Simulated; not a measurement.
Input file:

```yaml
crystal:
  periodic: [false, false, false]
  atoms:
    - {symbol: Al, position_ang: [0.000000, 0.000000, 0.000000]}
    - {symbol: O, position_ang: [0.000000, 0.000000, 1.784100]}
basis:
  gaussian: {orbitals: 6-31G}
magnetization: {spin_polarized: false, initial_magnetization: 1}
correlation: {active_space: {window: {electrons: 3, orbitals: 7}, fixed_orbitals: true}}
```

```sh
$ dft run in.yaml --threads 1 --pin off --events-out ev --progress --plain --max-ram 2393MiB
```

The program prints:

```
213 factors; integrals over basis functions are off by at most 1.6e-4 eV
mean field evaluation 1: about -8609.4323 eV, gradient 4.9e1 eV
mean field evaluation 2: about -8609.4681 eV, gradient 4.9e1 eV
mean field evaluation 4: about -8616.4557 eV, gradient 3.9e0 eV
mean field evaluation 8: about -8616.3835 eV, gradient 7.1e0 eV
mean field evaluation 16: about -8617.5301 eV, gradient 5.7e-3 eV
mean field evaluation 32: about -8618.1314 eV, gradient 2.1e-4 eV
mean field evaluation 64: about -8606.2598 eV, gradient 3.8e1 eV
mean field evaluation 96: about -8617.5301 eV, gradient 1.5e-6 eV
mean field evaluation 128: about -8617.8067 eV, gradient 2.1e0 eV
mean field evaluation 160: about -8609.1307 eV, gradient 1.6e1 eV
mean field evaluation 192: about -8616.2778 eV, gradient 2.4e0 eV
mean field -8618.13142342 eV, -316.7104882316 hartree, gradient 7.0e-6 eV, S^2 0.750000; 11 other end points of the search recorded, 0 dependent functions left out
reference -8618.13142342 eV, -316.7104882316 hartree; 11, 10 occupied and 11, 12 virtual orbitals, 213 factors
state -8618.56623436 eV, -316.7264672388 hartree
Total energy: -8618.56623436 eV, -316.7264672388 hartree
```

Ran on 1 thread of Intel Xeon, shared host: 3.7 s wall, 0.21 GiB peak host memory.
